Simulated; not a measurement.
Stretching the P1–P2 bond in P2 (multiplicity 1 held). Energies count from the point at 1.889 Å.


Restricted levels (R-, RO-) in cc, def2 and unpolarised 6-31G sets keep to the state of the molecule at rest. U- levels take the lowest unrestricted solution at each point, which mixes spins at long bonds and can do so already near equilibrium, shifting the zero of the curve. Active spaces are followed from rest. Of the coupled-cluster curves, these end over 12 kcal/mol above U-CCSD(T), on another limit or by the restricted method's failure: R-CCSDT(Q)/cc-pV(T+d)Z. Levels need not reach the same state.

Cores are frozen in the correlated methods.

The values were computed with Gaussian orbitals.

Energies in eV.

```json
[
 {"R (Å)": "1.512", "U-MP2/cc-pV(T+d)Z": "4.46", "R-CCSD(T)/cc-pV(T+d)Z": "5.31", "R-CCSDT(Q)/cc-pV(T+d)Z": "5.34", "FIC-MRCISD+Q on CASSCF(10,8)/cc-pV(T+d)Z": "5.34"},
 {"R (Å)": "1.701", "U-MP2/cc-pV(T+d)Z": "0.20", "R-CCSD(T)/cc-pV(T+d)Z": "1.05", "R-CCSDT(Q)/cc-pV(T+d)Z": "1.06", "FIC-MRCISD+Q on CASSCF(10,8)/cc-pV(T+d)Z": "1.06"},
 {"R (Å)": "1.889", "U-MP2/cc-pV(T+d)Z": "0.00", "R-CCSD(T)/cc-pV(T+d)Z": "0.00", "R-CCSDT(Q)/cc-pV(T+d)Z": "0.00", "FIC-MRCISD+Q on CASSCF(10,8)/cc-pV(T+d)Z": "0.00"},
 {"R (Å)": "2.078", "U-MP2/cc-pV(T+d)Z": "0.73", "R-CCSD(T)/cc-pV(T+d)Z": "0.37", "R-CCSDT(Q)/cc-pV(T+d)Z": "0.34", "FIC-MRCISD+Q on CASSCF(10,8)/cc-pV(T+d)Z": "0.34"},
 {"R (Å)": "2.267", "U-MP2/cc-pV(T+d)Z": "1.49", "R-CCSD(T)/cc-pV(T+d)Z": "1.26", "R-CCSDT(Q)/cc-pV(T+d)Z": "1.17", "FIC-MRCISD+Q on CASSCF(10,8)/cc-pV(T+d)Z": "1.18"},
 {"R (Å)": "2.551", "U-MP2/cc-pV(T+d)Z": "2.50", "R-CCSD(T)/cc-pV(T+d)Z": "2.72", "R-CCSDT(Q)/cc-pV(T+d)Z": "2.45", "FIC-MRCISD+Q on CASSCF(10,8)/cc-pV(T+d)Z": "2.52"},
 {"R (Å)": "2.834", "U-MP2/cc-pV(T+d)Z": "3.24", "R-CCSD(T)/cc-pV(T+d)Z": "3.83", "R-CCSDT(Q)/cc-pV(T+d)Z": "3.30", "FIC-MRCISD+Q on CASSCF(10,8)/cc-pV(T+d)Z": "3.49"},
 {"R (Å)": "3.307", "U-MP2/cc-pV(T+d)Z": "3.65", "R-CCSD(T)/cc-pV(T+d)Z": "4.16", "R-CCSDT(Q)/cc-pV(T+d)Z": "6.06", "FIC-MRCISD+Q on CASSCF(10,8)/cc-pV(T+d)Z": "4.24"},
 {"R (Å)": "3.779", "U-MP2/cc-pV(T+d)Z": "3.75", "R-CCSD(T)/cc-pV(T+d)Z": "1.87", "R-CCSDT(Q)/cc-pV(T+d)Z": "10.49", "FIC-MRCISD+Q on CASSCF(10,8)/cc-pV(T+d)Z": "4.45"},
 {"R (Å)": "4.346", "U-MP2/cc-pV(T+d)Z": "3.79", "R-CCSD(T)/cc-pV(T+d)Z": "-1.32", "R-CCSDT(Q)/cc-pV(T+d)Z": "14.79", "FIC-MRCISD+Q on CASSCF(10,8)/cc-pV(T+d)Z": "4.52"},
 {"R (Å)": "5.102", "U-MP2/cc-pV(T+d)Z": "3.81", "R-CCSD(T)/cc-pV(T+d)Z": "-3.42", "R-CCSDT(Q)/cc-pV(T+d)Z": "19.23", "FIC-MRCISD+Q on CASSCF(10,8)/cc-pV(T+d)Z": "4.55"},
 {"R (Å)": "6.046", "U-MP2/cc-pV(T+d)Z": "3.82", "R-CCSD(T)/cc-pV(T+d)Z": "-4.42", "R-CCSDT(Q)/cc-pV(T+d)Z": "24.06", "FIC-MRCISD+Q on CASSCF(10,8)/cc-pV(T+d)Z": "4.55"},
 {"R (Å)": "7.558", "U-MP2/cc-pV(T+d)Z": "3.82", "R-CCSD(T)/cc-pV(T+d)Z": "-5.03", "R-CCSDT(Q)/cc-pV(T+d)Z": "31.29", "FIC-MRCISD+Q on CASSCF(10,8)/cc-pV(T+d)Z": "4.55"}
]
```

Doubts at one or more of the structures used: a spin-contaminated determinant (U-MP2/cc-pV(T+d)Z); a restricted determinant that unrestricted orbitals would lower (R-CCSD(T)/cc-pV(T+d)Z, R-CCSDT(Q)/cc-pV(T+d)Z); other coupled-cluster roots lie near (R-CCSD(T)/cc-pV(T+d)Z, R-CCSDT(Q)/cc-pV(T+d)Z); T1 above 0.05 (R-CCSD(T)/cc-pV(T+d)Z, R-CCSDT(Q)/cc-pV(T+d)Z).
